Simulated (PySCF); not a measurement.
C3H3NO: core ionisation energies

Compound: C3H3NO.
SMILES with atom numbers: `[cH:1]1[cH:2][n:3][o:4][cH:5]1`

The calculation used PySCF, delta-SCF UKS SCAN, pcX-2 on the ionised atom, pcseg-1 elsewhere, spin-free X2C. Vertical ΔSCF values, vacuum level as zero.

Give the core binding energies atom by atom.

```json
{"atom(s)": "C1", "bonded to": "2 C (aromatic in the SMILES) and H", "level": "C 1s", "binding energy (eV)": "291.17", "above the level's lowest (eV)": "0.00", "count": "1"}
{"atom(s)": "C2", "bonded to": "N (aromatic in the SMILES), C (aromatic in the SMILES) and H", "level": "C 1s", "binding energy (eV)": "291.88", "above the level's lowest (eV)": "+0.71", "count": "1"}
{"atom(s)": "N3", "bonded to": "O (aromatic in the SMILES) and C (aromatic in the SMILES)", "level": "N 1s", "binding energy (eV)": "406.24", "above the level's lowest (eV)": "0.00", "count": "1"}
{"atom(s)": "O4", "bonded to": "N (aromatic in the SMILES) and C (aromatic in the SMILES)", "level": "O 1s", "binding energy (eV)": "540.79", "above the level's lowest (eV)": "0.00", "count": "1"}
{"atom(s)": "C5", "bonded to": "O (aromatic in the SMILES), C (aromatic in the SMILES) and H", "level": "C 1s", "binding energy (eV)": "292.53", "above the level's lowest (eV)": "+1.36", "count": "1"}
```

The listed C 1s values span 1.36 eV, from C1 (bonded to 2 C (aromatic in the SMILES) and H) to C5 (bonded to O (aromatic in the SMILES), C (aromatic in the SMILES) and H). The widest gap between neighbouring values is 0.71 eV, between 291.17 and 291.88 eV.

What is the C 1s shift of C5 against C2?

292.53 − 291.88 = +0.65 eV, or +63 kJ/mol.

Geometry: GFN2-xTB; no solvent, vibrations or thermal averaging.

Run time: the PySCF run behind this (8 atoms in its input) needed 19 s (wall time) on one thread (processor not recorded).
